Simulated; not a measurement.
## What each rung costs, and what it gives

The pair of C₂H₄ (SMILES C=C, atoms 1–6) and CH₃Cl (SMILES CCl, atoms 7–11), both closed shells, in one local arrangement (a lower one may exist), relaxed at PBE0-D4/def2-TZVP:

```xyz
11
angstrom
C -0.2475 -0.2779 -1.7774
C 0.0250 0.9912 -1.5191
H -1.2637 -0.6572 -1.7609
H 0.5338 -0.9896 -2.0221
H 1.0408 1.3715 -1.5416
H -0.7566 1.7044 -1.2802
C 0.1231 -0.3976 1.8391
Cl 0.2512 -0.7751 3.5688
H 0.3681 -1.2888 1.2669
H 0.8206 0.4018 1.6024
H -0.8948 -0.0825 1.6241
```

Interaction energies are counterpoise-corrected; the time is that of the whole pair.

Program: an electronic-structure code. Basis: as named in each row. Cores are frozen in the correlated methods. B3LYP uses VWN-RPA correlation. Extrapolation: Hartree–Fock as exp(−7.88 √X), correlation as X^−2.97.

Times are rough, for one single point on 4 threads of a shared host (Arm Neoverse V1).

The estimate by CCSD(T) at an estimated basis limit (MP2 extrapolated from triple and quadruple zeta, plus CCSD(T) − MP2 in triple zeta) is -0.052 eV.

```tsv
method	basis	time (s)	interaction energy (eV)	method less estimate
HF	STO-3G	under 1	0.011	0.063
PBE-D4	STO-3G	under 1	-0.042	0.010
SPW92	def2-SVP	under 1	-0.064	-0.012
B3LYP-D4	6-31G	under 1	-0.051	0.001
PBE0-D4	def2-SVP	under 1	-0.053	-0.001
PBE-D4	def2-SVP	under 1	-0.056	-0.004
PBE-D4	def2-TZVPPD	2	-0.061	-0.009
revPBE-D4	def2-TZVPPD	2	-0.052	0.000
BLYP-D4	def2-TZVPPD	3	-0.045	0.007
CCSD(T)	def2-SVP	3	-0.015	0.037
HSE06-D4	def2-TZVPPD	3	-0.056	-0.004
PBE0-D4	def2-TZVPPD	3	-0.057	-0.004
wB97M-V	def2-SVP	3	-0.042	0.010
B3LYP-D4	def2-TZVPPD	3	-0.050	0.002
r2SCAN-D4	def2-TZVPPD	5	-0.055	-0.003
B2PLYP	def2-TZVPPD	6	-0.018	0.034
wB97X-V	def2-TZVPPD	8	-0.051	0.001
wB97M-V	def2-TZVPPD	10	-0.050	0.002
B97M-V	def2-TZVPPD	11	-0.051	0.001
MP2	def2-QZVPPD	30	-0.055	-0.003
CCSD(T)	def2-TZVPPD	200	-0.046	0.006
```

No T1 diagnostic of these runs exceeds 0.011.
